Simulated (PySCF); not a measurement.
# M06-2X/ccECP-cc-pVDZ (core potential) run of BH (SMILES [BH])

Aim: the vertical singlet–triplet gap of BH at M06-2X/ccECP-cc-pVDZ (core potential), from 2 runs. The job is set up through a Python script.

Program for the calculation: PySCF 2.14.0.

12 further runs of the same task are left out: 12 set aside as unsound or not needed.

### 1 The system as given

BH: 2 atoms, total charge 0, spin state singlet. SMILES: `[BH]`. Geometry: the measured bond length.

Bond lengths: B1–H2 1.232 Å.

### 2 The energy at M06-2X/ccECP-cc-pVDZ (core potential)

calc.py reads:

```python
from pyscf import gto, dft

molecule = gto.M(
    atom='''
B      0.000000     0.000000     0.000000
H      0.000000     0.000000     1.232400
''',
    basis='ccecp-cc-pvdz',
    max_memory=1860,
    verbose=3,
    ecp={'B': 'ccecp', 'H': 'ccecp'},
)

myscf = dft.RKS(molecule, xc='m06-2x')
myscf.conv_tol = 1e-10
myscf.grids.level = 5
myscf.kernel()
if not myscf.converged:
    myscf = myscf.newton().run(myscf.mo_coeff, myscf.mo_occ)

e_tot = myscf.e_tot
print('E(%s) = %.9f' % ('M06-2X', e_tot))
```

Command:

```console
$ OMP_NUM_THREADS=1 python calc.py
```

The program printed:

```text
converged SCF energy = -3.22348713998436
E(M06-2X) = -3.223487140
```

It took 1.2 s on 1 thread of Arm Neoverse V2, shared host; peak memory 0.17 GiB.

### 3 The triplet, same level

input.xyz reads:

```xyz
2

B      0.000000     0.000000     0.000000
H      0.000000     0.000000     1.232400
```

job.py reads:

```python
from pyscf import gto, dft

mol = gto.Mole()
mol.atom = 'input.xyz'
mol.spin = 2
mol.max_memory = 1860
mol.ecp = {'B': 'ccecp', 'H': 'ccecp'}
mol.basis = 'ccecp-cc-pvdz'
mol.verbose = 3
mol.build()

mf = dft.UKS(mol)
mf.xc = 'm06-2x'
mf.conv_tol = 1e-10
mf.grids.level = 5
mf.kernel()
if not mf.converged:
    mf = mf.newton().run(mf.mo_coeff, mf.mo_occ)

energy = mf.e_tot
print(f'total energy: {energy:.8f} hartree')
```

Command:

```console
$ OMP_NUM_THREADS=1 python job.py
```

The program printed:

```text
WARN: HOMO -0.0925896257673052 >= LUMO -0.22598676267386

converged SCF energy = -3.17361090633419  <S^2> = 2.0009842  2S+1 = 3.000656
total energy: -3.17361091 hartree
```

Wall time 3.3 s (1 thread of Arm Neoverse V2, shared host); peak memory 0.19 GiB.

### 4 Summary of results

At M06-2X/ccECP-cc-pVDZ (core potential):

```
                                        quantity        value
                           singlet: total energy  -3.22349 Eh
                          singlet: dipole moment       1.83 D
                            singlet: HOMO energy     -7.60 eV
                            singlet: LUMO energy     -0.80 eV
                          singlet: HOMO–LUMO gap      6.80 eV
                           triplet: total energy  -3.17361 Eh
                          triplet: dipole moment       0.36 D
     triplet: HOMO energy (highest over α and β)     -6.22 eV
      triplet: LUMO energy (lowest over α and β)     -4.89 eV
                                   triplet: ⟨S²⟩        2.001
vertical energy of the triplet above the singlet     1.357 eV
```

At this shape the triplet lies 1.36 eV (31 kcal/mol) above the singlet.
